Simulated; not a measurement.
Structure relaxation of BeBr2

All numbers below come from DFT PBE, scalar-relativistic, plane waves, PAW.

The start is a random cell of BeBr2 without symmetry, drawn with lower limits on the distances.

Input of the last, converged step (default PAW datasets):

```yaml
crystal:
  lattice:
    - [5.5885470839, 0.0543388212, 0.0049832751]
    - [-1.1774216686, 6.6260750099, -0.0240577989]
    - [-0.1977560129, -1.0863683136, 6.3279320818]
  atoms:
    - { symbol: Be, position: [0.2502552663, 7.84982e-05, 0.4999971396] }
    - { symbol: Be, position: [0.7497447337, 0.9999215018, 0.5000028604] }
    - { symbol: Br, position: [0.5301280709, 0.1797983383, 0.3411615738] }
    - { symbol: Br, position: [0.9548841075, 0.8124239062, 0.2837258546] }
    - { symbol: Br, position: [0.0451158925, 0.1875760938, 0.7162741454] }
    - { symbol: Br, position: [0.4698719291, 0.8202016617, 0.6588384262] }
basis:
  ecutwfc: 420
kpoints:
  mp_grid: { grid: [4, 4, 4] }
hamiltonian:
  xc: pbe
scf:
  occupations: { method: gaussian, width: 0.02 }
output:
  forces: true
  stress: true
  eigenvalues: true
  write_density: true
  write_potential: true
  elf: true
  volumetric_format: npy
relax:
  adjacent_minimum: "off"
  f_tol: 0.01
  max_steps: 80
  cell: { stress_tol: 0.05 }
```

Launched as:

```bash
dft run input.yaml --threads 1 --pin off --max-ram 2560MiB --backend cpu --events-out ev --progress --plain --runs-dir out
```

The run took 21 s on 1 thread of Arm Neoverse V2, with other jobs on the host, peak memory 0.48 GiB.

The program printed at the end:

```
WARN: The input density's exchange-correlation potential varies sharply where the density is thin. Do not read a vacuum level from v_tot or v_xc, or from such a field of the output density. On a cell that repeats whose density bears no net charge and no dipole along the vacuum's axis use v_es (v_loc + v_h of the components); under efield.dipole_correction with no amplitude use v_es + v_field, which holds any external_charges[].barrier, or the levels of the report's work_function block, which leave it out; under a non-zero efield.amplitude the vacuum is tilted and has no level; on a cell that repeats and bears such a dipole with no correction it is tilted too, and efield.dipole_correction with no amplitude gives each side of its ramp a level where efield: is served; in a cell that repeats whose density bears a net charge (total_charge, or a fill off its count) it is curved and has none; of a slab under crystal.periodic whose density bears no net charge use v_es, which has a level on each side, short of where the two are joined; of another it falls or rises all the way out and has none; of a slab beside external_charges read slab_vacuum_level instead, which it has where they leave it neutral. The grid or the basis barely resolves most such structure, and the values can differ between equally converged runs; as a rule a tighter scf.convergence.dr2_threshold does not remove it. Where the density itself ripples (under the LDA too) a higher basis.ecutwfc lessens it. The files hold the spikes' plane waves up to the density's cutoff. Files: v_tot and the like, and their columns of v_z.tsv (output.write_potential); v_xc and the like, and their columns of v_comp_z.tsv (output.write_potential_components); where files of the output density stand in their place, no point of their own thin density is over the threshold below, and this is of outcome.potential() and, of a run that writes arrays (npy), the arrays of these names. Measured: with its Gaussian average of σ = 0.25 Å subtracted twice, the exchange-correlation potential is over 0.1 eV at 832 of the grid points where the equally averaged density (valence and model cores) is under 1e-3 e/Å³, and 1.19 eV at the most among them, at an averaged density of 6.9e-4 e/Å³. See output.write_potential in the manual, Limitations
SCF converged after 5 iterations
Free energy (F): -11324.504394 eV
Harris-Foulkes:  -11324.504394 eV  (|F-HF|=1.64e-11)
Internal energy: -11324.504394 eV  (E = F + TS)
E sigma→0 (E₀):  -11324.504394 eV
Fermi energy:    1.088380 eV
--- Per-component energies (eV) ---
  E_band       = -195.990292
  E_kinetic    = 569.876047
  E_local      = -1553.347073  (includes V_loc(G=0)·N_el)
  E_nonlocal   = 290.586791
  E_hartree    = 499.256507
  E_xc         = -1094.957210
  E_vxc        = -452.375655  (∫ρ·V_xc dr)
  E_paw        = -9105.661366  (= ΣΔE_a)
  E_vpaw       = -49.243366  (= ΣTr[D̂ρ^β])
  E_aug_tail   = -0.000002  (compensation charges beyond the density's cutoff)
  E_ewald      = -930.258090
  E_smearing   =  0.000000  (= −TS)
  E_closure    = 0.000000  (closes the sum)
  Σ components = -11324.504394   (vs F -11324.504394, Δ=0.00e0)
--- Forces (eV/Å), atoms counted from 1 ---
  atom   1  Be    -0.00018594    -0.00018262     0.00007245
  atom   2  Be     0.00018594     0.00018262    -0.00007245
  atom   3  Br     0.00023311    -0.00297168     0.00316677
  atom   4  Br     0.00010450    -0.00139174    -0.00279054
  atom   5  Br    -0.00010450     0.00139174     0.00279054
  atom   6  Br    -0.00023311     0.00297168    -0.00316677
  max |Σ_I F_I| component: 4.34e-19 eV/Å
--- Stress (GPa, compression-positive) ---
       -0.002725      -0.000701       0.001356
       -0.000701       0.005849       0.002193
        0.001356       0.002202      -0.000481
  P = ⅓ Tr σ = 0.0009 GPa (0.009 kbar)
--- Relaxed structure (1 steps of the walk, 1 accepted, 1 SCFs on fresh bases) ---
  F+E_penalty+E_count = -11324.50439411 eV   max|allowed force component| = 3.167e-3 eV/Å   (the final SCF, on the basis selected at the relaxed cell)
  cell:  # Å, volume = 234.5961 Å³
    - [5.588547, 0.054339, 0.004983]
    - [-1.177422, 6.626075, -0.024058]
    - [-0.197756, -1.086368, 6.327932]
  atoms:
    - { symbol: Be, position: [0.250255, 0.000078, 0.499997] }
    - { symbol: Be, position: [0.749745, 0.999922, 0.500003] }
    - { symbol: Br, position: [0.530128, 0.179798, 0.341162] }
    - { symbol: Br, position: [0.954884, 0.812424, 0.283726] }
    - { symbol: Br, position: [0.045116, 0.187576, 0.716274] }
    - { symbol: Br, position: [0.469872, 0.820202, 0.658838] }
```

Absolute energies hang on the potentials; compare differences alone.

The result has space group P-1 (No. 2). Be has 4 Br at 2.20 Å and 2 Be at 2.79–2.80 Å; around Br on Wyckoff site i (2 atoms of the primitive cell) lie 2 Be at 2.20 Å; Br on Wyckoff site i (2 atoms of the primitive cell) is coordinated by 2 Be at 2.20 Å.

Against the elements it lies at -1.041 eV/atom. Energies over the elements count from the elements' standard structures at the same level, with no empirical corrections.

No dispersion correction is applied, so the spacing between layers, chains or molecules is poorly fixed, and with it the volume and density.

Symmetry constrained the relaxation, so the result can be a saddle point.